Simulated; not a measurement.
Isomers of C4H7F, relaxed with PBE0-D4/def2-TZVP; electronic energies, one conformer each and not always the lowest. Functionals use def2-TZVPP; CBS adds triple-zeta CCSD(T) − MP2 to the MP2 limit of def2-TZVPP and def2-QZVPP.

(1) Order them by energy at frozen-core CCSD(T)/CBS, lowest first. (Best estimate.)
A. `C/C=C/CF`
B. `FCC1CC1`
C. `CC(C)=CF`
D. `C/C=C(/C)F`
E. `FC1CCC1`

(2) How do B3LYP-D4, PBE-D4, r2SCAN-D4, B2PLYP place them (kJ/mol, against `C/C=C(/C)F`)? (An estimate is asked.)

## Answers

(1) D (0.0 kJ/mol), C (11.3 kJ/mol), A (25.4 kJ/mol), E (30.7 kJ/mol), B (51.6 kJ/mol).

(2) The calculation gave: 
```tsv
isomer	B3LYP-D4	PBE-D4	r2SCAN-D4	B2PLYP
`C/C=C/CF`	27.5	31.9	32.3	26.7
`FC1CCC1`	46.4	33.9	38.2	40.6
`CC(C)=CF`	12.5	12.3	14.0	13.0
`FCC1CC1`	62.2	52.2	53.3	56.7
```

B3LYP here is the variant with VWN-RPA as its local correlation; programs differ in this.

Wall times of runs on species here: PBE0-D4/def2-TZVP vibrational analysis (4 runs), 67 s to 2.3 min each. They ran on 4 threads of Intel Xeon 6975P-C (where recorded). Some shared hosts; development build.
